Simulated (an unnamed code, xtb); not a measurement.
**Worked example: C3H4F2 → C2HF + CH3F**

Species: C3H4F2 `C/C(F)=C\F`, singlet; C2HF (fluoroacetylene) `C#CF`, singlet; CH3F (fluoromethane) `CF`, singlet. 

Shapes, held fixed at every level: PBE0-D4/def2-TZVP. Programs: unnamed code, xtb 6.7.1. The zero-point and thermal change to 298 K, harmonic and unscaled (PBE0-D4/def2-TZVP), is -8.4 kJ/mol.

At CCSD(T)/CBS estimate; 1 Eh = 2625.50 kJ/mol:

| species | energy (Eh) |
| --- | --- |
| C3H4F2 | -316.107926 |
| C2HF | -176.383876 |
| CH3F | -139.634611 |

Task: Work out ΔH(298 K) of the reaction at this level.

Result: 
1. Products less reactants: (-176.383876) + (-139.634611) − [(-316.107926)] = 0.089439 Eh = +234.8 kJ/mol.
2. With the thermal change: +234.8 + (-8.4) = +226.4 kJ/mol.

Other levels give +208.5 (HF/def2-TZVPP) to +236.2 kJ/mol (wB97M-V/def2-TZVPP). No measured value is set beside it here. The CBS estimate extrapolates MP2 from def2-TZVPP and def2-QZVPP and adds CCSD(T) − MP2 in the triple-zeta set, cores frozen.

The unnamed code was a development build.
